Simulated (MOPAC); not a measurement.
# C5H4 (SMILES C#CC1C=C1), step by step, part 2 of 2

MOPAC 23.2.5. Earlier steps stand in the parts before.

## Step 7: The doublet anion: a structure relaxation at MNDOD (run 6)

File run.mop:

```
MNDOD DOUBLET RHF OPEN(1,1) GNORM=0.05 EF CHARGE=-1 CYCLES=200 AUX(PRECISION=6) THREADS=1
C5H4 optimise

C     -0.521691 +1     1.895082 +1    -1.270019 +1
C     -0.026598 +1     0.964290 +1    -0.702860 +1
C      0.589172 +1    -0.142239 +1    -0.034696 +1
C     -0.143569 +1    -1.448861 +1     0.249762 +1
C      0.093266 +1    -0.681392 +1     1.302646 +1
H     -0.955563 +1     2.711910 +1    -1.767917 +1
H      1.673078 +1    -0.197818 +1    -0.237959 +1
H     -0.532675 +1    -2.325998 +1    -0.205797 +1
H      0.040490 +1    -0.468853 +1     2.342035 +1
```

On the command line:

```
$ mopac run.mop
```

run.out:

```text
MOPAC v23.2.5
MNDOD CALCULATION RESULTS
[...]
 *  GNORM      - EXIT WHEN GRADIENT NORM DROPS BELOW 0.050
[...]
           Empirical Formula: C5 H4  =     9 atoms
      MOLECULAR POINT GROUP   :   Cs
[...]
 CYCLE:     1 TIME:   0.016 TIME LEFT:  2.00D  GRAD.:   164.331 HEAT:  135.6285
[...]
 CYCLE:    39 TIME:   0.008 TIME LEFT:  2.00D  GRAD.:     0.041 HEAT:  128.5955
[...]
     SCF FIELD WAS ACHIEVED
[...]
          FINAL HEAT OF FORMATION =        128.59555 KCAL/MOL =     538.04377 KJ/MOL
          COSMO AREA              =        114.63 SQUARE ANGSTROMS
          COSMO VOLUME            =         98.64 CUBIC ANGSTROMS
          GRADIENT NORM           =          0.04123          =       0.01374 PER ATOM
          IONIZATION POTENTIAL    =          0.423152 EV          STATE:   1 DOUBLET A"
          HOMO (SOMO) LUMO (EV)   =       -2.818 (  4.184)  6.738
          NO. OF FILLED LEVELS    =         12
          AND NO. OF OPEN LEVELS  =          1
          MOLECULAR WEIGHT        =         64.0866         POINT GROUP:  Cs
[...]
                             CARTESIAN COORDINATES
   1    C       -0.504039478     1.910079083    -1.284760858
   2    C       -0.036963738     0.968625814    -0.703686443
   3    C        0.545402514    -0.152473032    -0.017667484
   4    C       -0.172309034    -1.457135308     0.232100137
   5    C        0.073460406    -0.661721842     1.323069982
   6    H       -0.919351664     2.728425315    -1.787992747
   7    H        1.636672276    -0.183994980    -0.240573250
   8    H       -0.389202312    -2.387511742    -0.216163913
   9    H        0.190739757    -0.508426991     2.360516071
           Empirical Formula: C5 H4  =     9 atoms
      MOLECULAR POINT GROUP   :   Cs
[...]
              NET ATOMIC CHARGES AND DIPOLE CONTRIBUTIONS
  ATOM NO.   TYPE          CHARGE      No. of ELECS.   s-Pop       p-Pop
    1          C          -0.367971        4.3680     1.22146     3.14652
    2          C           0.019414        3.9806     1.22716     2.75342
    3          C           0.027903        3.9721     1.14890     2.82320
    4          C          -0.439355        4.4394     1.20832     3.23104
    5          C          -0.439430        4.4394     1.20829     3.23114
    6          H           0.120207        0.8798     0.87979
    7          H          -0.054138        1.0541     1.05414
    8          H           0.066670        0.9333     0.93333
    9          H           0.066702        0.9333     0.93330
 DIPOLE           X         Y         Z       TOTAL
 POINT-CHG.     0.103     2.381    -1.759     2.963
 HYBRID         0.339     0.282    -0.281     0.523
 SUM            0.442     2.663    -2.041     3.384
[...]
 * JOB ENDED NORMALLY *
[...]
```

Wall time 0.45 s (1 thread of Intel Xeon Platinum 8375C at 2.90GHz (Ice Lake), shared host).

The path in brief:

```
step  energy from the first frame kept (eV)  largest force (eV/Å)
   0                                 0.0000                4.5775
   2                                -0.1650                2.8522
   4                                -0.2019                0.5933
   6                                -0.2211                1.0312
   8                                -0.2499                1.0795
  10                                -0.2750                0.7803
  12                                -0.2961                0.2647
  14                                -0.3000                0.1102
  16                                -0.3016                0.0912
  18                                -0.3031                0.0721
  20                                -0.3044                0.0656
  22                                -0.3048                0.0304
  24                                -0.3049                0.0215
  26                                -0.3049                0.0173
  28                                -0.3050                0.0061
  30                                -0.3050                0.0026
  32                                -0.3050                0.0013
  34                                -0.3050                0.0024
  36                                -0.3050                0.0046
  38                                -0.3050                0.0009
```

After the run. Bond lengths: C1–C2 1.201 Å, C2–C3 1.438 Å, C3–C4 1.510 Å, C3–C5 1.510 Å, C4–C5 1.372 Å, C1–H6 1.047 Å, C3–H7 1.114 Å, C4–H8 1.055 Å, C5–H9 1.055 Å. Some angles: C1–C2–C3 179.0°, C2–C3–C4 124.1°, C2–C3–C5 124.1°, C4–C3–C5 54.1°, C3–C4–C5 63.0°, C3–C5–C4 63.0°, C2–C1–H6 179.5°, C2–C3–H7 108.9°, C4–C3–H7 118.3°, C5–C3–H7 118.3°.

## Step 8: Outcome

What follows sums up all 2 parts.

```
                                                                    quantity           value
                                                 run 1, MNDOD: dipole moment          0.58 D
                                                   run 1, MNDOD: HOMO energy       -10.06 eV
                                                   run 1, MNDOD: LUMO energy         0.91 eV
                                                 run 1, MNDOD: HOMO–LUMO gap        10.97 eV
                                             run 1, MNDOD: heat of formation  122.0 kcal/mol
                                    run 2, MNDOD: lowest harmonic wavenumber        239 cm⁻¹
                                   run 2, MNDOD: highest harmonic wavenumber       3683 cm⁻¹
                                             run 2, MNDOD: zero-point energy    188.2 kJ/mol
                                                  run 3, MNDOD: total energy    -25.39108 Eh
                                    run 4, INDO/S(8 orbitals): dipole moment          1.19 D
                                      run 4, INDO/S(8 orbitals): HOMO energy        -8.96 eV
                                      run 4, INDO/S(8 orbitals): LUMO energy         1.25 eV
                                    run 4, INDO/S(8 orbitals): HOMO–LUMO gap        10.21 eV
run 4, INDO/S(8 orbitals): lowest excitation energy within this active space         4.74 eV
                                          doublet anion, run 5: total energy    -25.36937 Eh
                                     doublet anion, run 5: heat of formation  135.6 kcal/mol
                                     doublet anion, run 6: heat of formation  128.6 kcal/mol
                           vertical electron affinity (to the doublet anion)       -0.591 eV
      adiabatic electron affinity (to the doublet anion, no zero-point term)       -0.286 eV
```

The anion lies 0.59 eV (13.6 kcal/mol) above the neutral: the electron isn't bound at this level. The adiabatic electron affinity (to the doublet anion, no zero-point term) is −0.29 eV (−27.6 kJ/mol). A negative value puts this state of the anion above the relaxed parent: the electron is not bound at this level, and such a value depends on the basis. The optimisation (run 1, MNDOD) took 39 steps and changed the energy by -0.539 eV. All 21 modes (run 2, MNDOD) are real, so the shape is a minimum at this level. The brightest of the 7 transitions from the ground state lies at 6.54 eV (190 nm, f = 0.210); the lowest, at 4.74 eV, has f = 0.000.
